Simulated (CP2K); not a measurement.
# UBLYP-D3(BJ)/DZVP-GTH (core potential, electric field (-0.001, 0, 0) a.u., ngrids 4) run of H2S (SMILES S)

What is the vertical electron affinity of H2S at UBLYP-D3(BJ)/DZVP-GTH (core potential, electric field (-0.001, 0, 0) a.u., ngrids 4)? 

Program for the calculation: CP2K 2026.2.

1 further run of the same task is left out (it didn't finish). Runs told in other sessions of the task aren't counted.

### Step 1. Starting point

H2S has 3 atoms, charge 0, and is taken as a singlet. SMILES: `S`. The shape is that of a PBE0-D4/def2-TZVP optimisation.

Bond lengths: S1–H2 1.341 Å, S1–H3 1.341 Å. Angles: H2–S1–H3 92.3°.

### Step 2. Energy and forces at UBLYP-D3(BJ)/DZVP-GTH (core potential, electric field (-0.001, 0, 0) a.u., ngrids 4)

The input, molecule.xyz:

```xyz
3

S      0.495500    -0.280600     0.243900
H      0.097900     0.997700     0.162400
H     -0.593400    -0.717100    -0.406300
```

The input, calc.inp:

```
&GLOBAL
    PROJECT calc
    RUN_TYPE ENERGY_FORCE
    PRINT_LEVEL MEDIUM
&END GLOBAL

&FORCE_EVAL
    METHOD Quickstep
    &DFT
        BASIS_SET_FILE_NAME GTH_BASIS_SETS
        POTENTIAL_FILE_NAME GTH_POTENTIALS
        SPIN_POLARIZED T
        ! Quickstep
        &QS
            METHOD GAPW
            EPS_DEFAULT 1.0E-10
        &END QS
        &MGRID
            CUTOFF 250
            REL_CUTOFF 40
            NGRIDS 4
        &END MGRID
        ! cluster boundary conditions
        &POISSON
            PERIODIC NONE
            POISSON_SOLVER WAVELET
        &END POISSON
        ! self-consistent field
        &SCF
            SCF_GUESS ATOMIC
            EPS_SCF 1.0E-06
            MAX_SCF 40
            &OT
                MINIMIZER DIIS
                PRECONDITIONER FULL_ALL
            &END OT
            &OUTER_SCF
                EPS_SCF 1.0E-06
                MAX_SCF 2
            &END OUTER_SCF
        &END SCF
        ! exchange and correlation
        &XC
            &XC_FUNCTIONAL
                &GGA_X_B88
                &END GGA_X_B88
                &GGA_C_LYP
                &END GGA_C_LYP
            &END XC_FUNCTIONAL
            &VDW_POTENTIAL
                POTENTIAL_TYPE PAIR_POTENTIAL
                &PAIR_POTENTIAL
                    TYPE DFTD3(BJ)
                    PARAMETER_FILE_NAME dftd3.dat
                    REFERENCE_FUNCTIONAL BLYP
                    R_CUTOFF 15
                &END PAIR_POTENTIAL
            &END VDW_POTENTIAL
        &END XC
        &EXTERNAL_POTENTIAL
            FUNCTION A*(X-B)
            PARAMETERS A B
            VALUES 0.001 5.85
            UNITS hartree*bohr^-1 angstrom
        &END EXTERNAL_POTENTIAL
        &PRINT
            &MOMENTS
                PERIODIC F
                REFERENCE COM
                MAX_MOMENT 1
            &END MOMENTS
            &MO_CUBES
                NLUMO 2
                NHOMO -1
                WRITE_CUBE F
            &END MO_CUBES
            &HIRSHFELD OFF
            &END HIRSHFELD
        &END PRINT
    &END DFT
    &SUBSYS
        &CELL
            ABC 11.7 11.7 11.7
            PERIODIC NONE
        &END CELL
        &TOPOLOGY
            COORD_FILE_NAME molecule.xyz
            COORD_FILE_FORMAT XYZ
            &CENTER_COORDINATES
            &END CENTER_COORDINATES
        &END TOPOLOGY
        &KIND S
            BASIS_SET DZVP-GTH-q6
            POTENTIAL GTH-BLYP-q6
        &END KIND
        &KIND H
            BASIS_SET DZVP-GTH-q1
            POTENTIAL GTH-BLYP-q1
        &END KIND
    &END SUBSYS
    ! extra output
    &PRINT
        &FORCES ON
        &END FORCES
    &END PRINT
&END FORCE_EVAL
```

The run is started by

```console
$ OMP_NUM_THREADS=1 cp2k.psmp calc.inp > calc.out
```

Output:

```text
CP2K| version string:                                       CP2K version 2026.2
[...]
 GLOBAL| Method name                                                        CP2K
[...]
 GLOBAL| Run type                                                   ENERGY_FORCE
[...]
 DFT| Spin unrestricted (spin-polarized) Kohn-Sham calculation               UKS
 DFT| Multiplicity                                                             1
[...]
 DFT| Charge                                                                   0
[...]
 FUNCTIONAL| GGA_X_B88:
[...]
 FUNCTIONAL| GGA_C_LYP:
[...]
 QS| Method:                                                                GAPW
[...]
 QS| Density cutoff [a.u.]:                                                125.0
[...]
 QS| Relative density cutoff [a.u.]:                                        20.0
[...]
                             - Atoms:                                          3
[...]
                             - Spherical basis functions:                     23
[...]
 Number of electrons:                                                          4
[...]
     1 OT DIIS     0.15E+00    2.3     0.09499461       -11.1109600451 -1.11E+01
[...]
    13 OT DIIS     0.15E+00    2.0     0.00000036       -11.3494329085 -5.82E-11
  *** SCF run converged in    13 steps ***
[...]
  Overlap energy of the core charge distribution:               0.00000024057966
  Self energy of the core charge distribution:                -27.00050149835691
  Core Hamiltonian energy:                                      6.37391944528012
  Hartree energy:                                              11.89515066602356
  Exchange-correlation energy:                                 -2.86210788373029
  Dispersion energy:                                           -0.00173224091235
[...]
                     Mulliken Population Analysis
 #  Atom  Element  Kind  Atomic population (alpha,beta) Net charge  Spin moment
       1     S        1         3.100592     3.100592    -0.201183    -0.000000
       2     H        2         0.450409     0.450409     0.099183     0.000000
       3     H        2         0.449000     0.449000     0.102000     0.000000
 # Total charge and spin        4.000000     4.000000    -0.000000     0.000000
[...]
  Dipole moment [Debye]
    X= -0.1161366E+01 Y=  0.6355899E+00 Z= -0.5586563E+00  Total=      1.4369559
[...]
 HOMO - LUMO gap [eV] :    6.045734
 ENERGY| Total FORCE_EVAL ( QS ) energy [hartree]            -11.349432908466992
 FORCES| Atomic forces [hartree/bohr]
 FORCES|   Atom     x               y               z               |f|
 FORCES|      1  1.94060797E-02 -7.53896101E-03  6.41329474E-03   2.17844488E-02
 FORCES|      2 -3.73824999E-03  1.12428859E-02 -7.61790158E-04   1.18725449E-02
 FORCES|      3 -9.65939608E-03 -3.71021829E-03 -5.66506516E-03   1.17967205E-02
 FORCES| Sum     6.00843358E-03 -6.29336134E-06 -1.35605819E-05
 FORCES| Total atomic force                                       6.00845218E-03
[...]
```

It took 31 s on 1 thread of Arm Neoverse V1, shared host; peak memory 1 GiB.

### Step 3. The doublet anion, same level

molecule.xyz is that of step 2.

The input, molecule.inp:

```
&FORCE_EVAL
    METHOD QUICKSTEP
    &DFT
        BASIS_SET_FILE_NAME GTH_BASIS_SETS
        POTENTIAL_FILE_NAME GTH_POTENTIALS
        CHARGE -1
        MULTIPLICITY 2
        UKS T
        &QS
            METHOD GAPW
            EPS_DEFAULT 1.0E-10
        &END QS
        &MGRID
            CUTOFF 250
            REL_CUTOFF 40
            NGRIDS 4
        &END MGRID
        &POISSON
            PERIODIC NONE
            POISSON_SOLVER WAVELET
        &END POISSON
        &SCF
            SCF_GUESS ATOMIC
            EPS_SCF 1.0E-06
            MAX_SCF 40
            &OT
                MINIMIZER DIIS
                PRECONDITIONER FULL_ALL
            &END OT
            &OUTER_SCF
                EPS_SCF 1.0E-06
                MAX_SCF 2
            &END OUTER_SCF
        &END SCF
        &XC
            &XC_FUNCTIONAL
                &GGA_X_B88
                &END GGA_X_B88
                &GGA_C_LYP
                &END GGA_C_LYP
            &END XC_FUNCTIONAL
            &VDW_POTENTIAL
                POTENTIAL_TYPE PAIR_POTENTIAL
                &PAIR_POTENTIAL
                    TYPE DFTD3(BJ)
                    PARAMETER_FILE_NAME dftd3.dat
                    REFERENCE_FUNCTIONAL BLYP
                    R_CUTOFF 15
                &END PAIR_POTENTIAL
            &END VDW_POTENTIAL
        &END XC
        &EXTERNAL_POTENTIAL
            FUNCTION A*(X-B)
            PARAMETERS A B
            VALUES 0.001 5.85
            UNITS hartree*bohr^-1 angstrom
        &END EXTERNAL_POTENTIAL
        &PRINT
            &MOMENTS
                PERIODIC F
                REFERENCE COM
                MAX_MOMENT 1
            &END MOMENTS
            &MO_CUBES
                NLUMO 2
                NHOMO -1
                WRITE_CUBE F
            &END MO_CUBES
            &HIRSHFELD OFF
            &END HIRSHFELD
        &END PRINT
    &END DFT
    &SUBSYS
        &CELL
            ABC 11.7 11.7 11.7
            PERIODIC NONE
        &END CELL
        &TOPOLOGY
            COORD_FILE_NAME molecule.xyz
            COORD_FILE_FORMAT XYZ
            &CENTER_COORDINATES
            &END CENTER_COORDINATES
        &END TOPOLOGY
        &KIND S
            BASIS_SET DZVP-GTH-q6
            POTENTIAL GTH-BLYP-q6
        &END KIND
        &KIND H
            BASIS_SET DZVP-GTH-q1
            POTENTIAL GTH-BLYP-q1
        &END KIND
    &END SUBSYS
    &PRINT
        &FORCES ON
        &END FORCES
    &END PRINT
&END FORCE_EVAL

&GLOBAL
    PROJECT molecule
    RUN_TYPE ENERGY_FORCE
    PRINT_LEVEL MEDIUM
&END GLOBAL
```

The run is started by

```console
$ OMP_NUM_THREADS=1 cp2k.psmp molecule.inp > molecule.out
```

Output (excerpt; [...] marks lines left out):

```text
CP2K| version string:                                       CP2K version 2026.2
[...]
 GLOBAL| Method name                                                        CP2K
[...]
 GLOBAL| Run type                                                   ENERGY_FORCE
[...]
 DFT| Spin unrestricted (spin-polarized) Kohn-Sham calculation               UKS
 DFT| Multiplicity                                                             2
[...]
 DFT| Charge                                                                  -1
[...]
 FUNCTIONAL| GGA_X_B88:
[...]
 FUNCTIONAL| GGA_C_LYP:
[...]
 QS| Method:                                                                GAPW
[...]
 QS| Density cutoff [a.u.]:                                                125.0
[...]
 QS| Relative density cutoff [a.u.]:                                        20.0
[...]
                             - Atoms:                                          3
[...]
                             - Spherical basis functions:                     23
[...]
 Number of electrons:                                                          5
[...]
     1 OT DIIS     0.15E+00    2.3     0.09985959       -10.9032383177 -1.09E+01
[...]
    29 OT DIIS     0.15E+00    2.0     0.00000074       -11.2199531891 -2.37E-10
  *** SCF run converged in    29 steps ***
[...]
  Overlap energy of the core charge distribution:               0.00000024057966
  Self energy of the core charge distribution:                -27.00050149835691
  Core Hamiltonian energy:                                      6.72222359517526
  Hartree energy:                                              11.95132005161737
  Exchange-correlation energy:                                 -3.13196713862911
  Dispersion energy:                                           -0.00173224091235
[...]
                     Mulliken Population Analysis
 #  Atom  Element  Kind  Atomic population (alpha,beta) Net charge  Spin moment
       1     S        1         3.659637     3.126597    -0.786234     0.533040
       2     H        2         0.671549     0.437404    -0.108953     0.234145
       3     H        2         0.668814     0.435999    -0.104813     0.232815
 # Total charge and spin        5.000000     4.000000    -1.000000     1.000000
[...]
  Dipole moment [Debye]
    X= -0.8340409E+00 Y=  0.4436851E+00 Z= -0.3961323E+00  Total=      1.0244030
[...]
 HOMO - LUMO gap [eV] :    6.520721
 ENERGY| Total FORCE_EVAL ( QS ) energy [hartree]            -11.219953189341606
[...]
```

It took 64 s on 1 thread of Arm Neoverse V1, shared host; peak memory 1 GiB.

### Step 4. Summary of results

At UBLYP-D3(BJ)/DZVP-GTH (core potential, electric field (-0.001, 0, 0) a.u., ngrids 4):

| quantity | value |
| --- | --- |
| singlet H2S: total energy | -11.34943 Eh |
| singlet H2S: dipole moment | 1.44 D |
| singlet H2S: HOMO–LUMO gap | 6.05 eV |
| singlet H2S: dispersion energy | -4.55 kJ/mol |
| singlet H2S: largest force on an atom | 1.120 eV/Å |
| doublet anion: total energy | -11.21995 Eh |
| doublet anion: dispersion energy | -4.55 kJ/mol |
| doublet anion: ⟨S²⟩ | 0.752 |
| doublet anion: largest force on an atom | 6.853 eV/Å |
| vertical electron affinity (to the doublet anion) | -3.523 eV |

What this shows: The anion lies 3.52 eV (81 kcal/mol) above the neutral: the electron isn't bound at this level, and such a value depends on the basis. Without diffuse functions anions come out too high. The largest force (singlet H2S) is 1.12 eV/Å: the shape isn't a stationary point for this species at this level. The HOMO (doublet anion) lies at positive energy, 6.99 eV, from the functional's self-interaction, a short basis or an electron that isn't bound; only total energies against the neutral tell.
